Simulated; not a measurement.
in.yaml

```yaml
crystal:
  periodic: [false, false, false]
  atoms:
    - {symbol: Al, position_ang: [0.002335, -0.348587, 2.689561]}
    - {symbol: C, position_ang: [0.001511, -0.255892, 0.720067]}
    - {symbol: Ga, position_ang: [0.049467, -0.363807, -1.315225]}
    - {symbol: H, position_ang: [-0.053313, 0.968286, -2.094403]}
basis:
  gaussian: {orbitals: cc-pVDZ}
magnetization: {spin_polarized: true, initial_magnetization: 3}
hamiltonian: {xc: hf}
output: {orbitals: {seedname: orbitals}}
```

```sh
$ dft run in.yaml --threads 1 --pin off --events-out ev --progress --plain --max-ram 2393MiB
```

Log:

```
681 factors; integrals over basis functions are off by at most 7.9e-4 eV
mean field evaluation 1: about -59956.3348 eV, gradient 1.3e1 eV
mean field evaluation 2: about -59956.3409 eV, gradient 1.3e1 eV
mean field evaluation 4: about -59958.4832 eV, gradient 3.0e0 eV
mean field evaluation 8: about -59959.0859 eV, gradient 3.5e-1 eV
mean field evaluation 16: about -59959.0946 eV, gradient 1.4e-5 eV
mean field evaluation 32: about -59959.0908 eV, gradient 5.1e-2 eV
mean field evaluation 64: about -59959.0942 eV, gradient 2.6e-2 eV
mean field evaluation 96: about -59958.9086 eV, gradient 1.3e0 eV
mean field evaluation 128: about -59957.5460 eV, gradient 9.2e0 eV
mean field evaluation 160: about -59959.0945 eV, gradient 3.0e-3 eV
mean field -59959.09455940 eV, -2203.4560833241 hartree, gradient 4.9e-6 eV, S^2 3.834959; 2 other end points of the search recorded, 0 dependent functions left out
reference -59959.09455940 eV, -2203.4560833241 hartree; 27, 24 occupied and 37, 40 virtual orbitals, 681 factors
Total energy: -59959.09455940 eV, -2203.4560833241 hartree
```

Ran on 1 thread of Arm Neoverse V1, shared host: 4.8 s wall, 0.2 GiB peak host memory.
